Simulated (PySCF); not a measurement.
A run for PySCF: R-BP86/6-31G* on C2H4 (SMILES C=C), a point of a bond scan (R = 2.167 Å).

```python
from pyscf import gto, scf, dft, mp
from pyscf.data.elements import chemcore

mol = gto.M(
    atom='''
    C    -0.66203009   -0.00497945   -0.01848744
    C     0.66203009    0.00497945    0.01848744
    H    -1.81634239    1.82850979    0.00288118
    H    -1.22384631   -0.93029085   -0.06097800
    H     1.23918624   -0.91176517    0.00780313
    H     1.22384631    0.93029085    0.06097800
    ''',
    basis='6-31g*',
    cart=True,
    charge=0, spin=0, verbose=3, max_memory=1800)
mf = dft.RKS(mol, xc='b88,p86')
mf.conv_tol = 1e-8
mf.max_cycle = 100
mf.kernel()
if not mf.converged:
    mf = mf.newton().run(mf.mo_coeff, mf.mo_occ)
```

Program output:

```
converged SCF energy = -78.430794433852
```

The calculation finished and met its thresholds.

Cost: around 1.4 core-seconds (rough).
